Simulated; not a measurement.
A nudged elastic band was laid between two geometries of CH5O2S (9 atoms, charge 1, multiplicity 1).

Level of theory: RKS revPBE-D4/def2-SVP.

```
movable images  : 5
climbing image  : yes
spring          : 5.0 eV/Å²
optimiser       : quadratic models (default)
start path      : IDPP
force threshold : 0.05 eV/Å
iteration limit : 60
end points      : relaxed
```

Initial state:

```xyz
9
Properties=species:S:1:pos:R:3
C -0.788 1.137 0.828
O -0.657 0.699 -0.575
S -0.657 -0.842 -0.966
O 1.323 -1.277 -0.780
H 0.191 1.569 1.112
H -1.561 1.928 0.812
H -1.073 0.288 1.477
H 1.479 -2.092 -0.246
H 1.742 -1.410 -1.663
```

Final state:

```xyz
9
Properties=species:S:1:pos:R:3
C -0.989 0.529 1.158
O -1.096 -0.193 -0.126
S -0.069 -1.341 -0.517
O 1.404 -0.248 -1.398
H -0.263 0.029 1.826
H -0.686 1.564 0.909
H -2.013 0.523 1.576
H 2.299 -0.476 -1.052
H 1.413 -0.387 -2.375
```

What changes between the two ends?

No bond is made or broken. The dihedral H5–C1–O2–S3 goes from 111 to -11°. The two ends are copies of one structure, up to a mirror image or an exchange of like atoms.

Give the energies along the band, and the barrier.

It converged. The highest image is number 3 of 0 to 6, 0.036 eV above the ends, which have the same energy within 2 meV. A vibrational analysis at the climbing image gives one clearly imaginary mode, 118i cm⁻¹: a first-order saddle point. Limits of this set-up: the dipole of an ion depends on the origin.

```
image  path coordinate (Å)  energy (eV)  dihedral H5–C1–O2–S3 (°)
    0                 0.00        0.000                       111
    1                 0.55        0.008                        91
    2                 1.10        0.026                        70
    3                 1.66        0.036                        49
    4                 2.17        0.028                        29
    5                 2.69        0.010                         9
    6                 3.21        0.000                       -11
```

What is the geometry of the highest image?


```xyz
9
Properties=species:S:1:pos:R:3:forces:R:3
C -0.980 0.752 1.032 0.01 0.01 0.04
O -1.045 0.180 -0.332 -0.02 -0.01 -0.03
S -0.369 -1.224 -0.663 0.01 0.00 0.00
O 1.494 -0.602 -1.166 -0.01 0.00 0.01
H 0.062 0.722 1.399 0.00 0.00 0.00
H -1.337 1.790 0.908 0.00 0.00 0.00
H -1.658 0.174 1.689 0.00 0.00 -0.01
H 2.198 -1.136 -0.727 0.00 0.00 0.00
H 1.635 -0.658 -2.141 0.00 0.00 0.00
```

What are the harmonic wavenumbers there?

118i, 143, 234, 266, 361, 371, 606, 732, 768, 953, 1089, 1127, 1381, 1395, 1404, 1535, 2999, 3123, 3146, 3546, 3653 cm⁻¹.

Run time: 41 s on 1 thread of Intel(R) Xeon(R) Platinum 8375C CPU @ 2.90GHz (Ice Lake), on a shared host, peak memory 0.14 GiB.
